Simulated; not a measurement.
in.yaml

```yaml
crystal:
  periodic: [false, false, false]
  atoms:
    - {symbol: Al, position_ang: [0.074010, -0.884347, -0.004947]}
    - {symbol: F, position_ang: [-0.090864, 0.644805, -0.977580]}
    - {symbol: F, position_ang: [-0.014244, 0.611144, 0.984606]}
basis:
  gaussian: {orbitals: 6-31G}
magnetization: {spin_polarized: false, initial_magnetization: 3}
correlation: {method: sc_nevpt2, electrons: outside_noble_gas, active_space: {window: {electrons: 5, orbitals: 5}, places: [1, 2]}}
```

```sh
$ dft run in.yaml --threads 1 --pin off --events-out ev --progress --plain --max-ram 2393MiB
```

Question: One thing in this input was set wrong on purpose, beside settings that are merely unusual. What is the gravest fault, and what does the program do?

Answer: Two definitions of the active space. How the run ends: refused.
```
Error: invalid value for `correlation.active_space`: name one of window, places and ras
```

The run behind this (3 atoms in its input) lasted 0.03 s of wall time on one thread of Arm Neoverse V2. The host was shared with other jobs. The program was a development build.
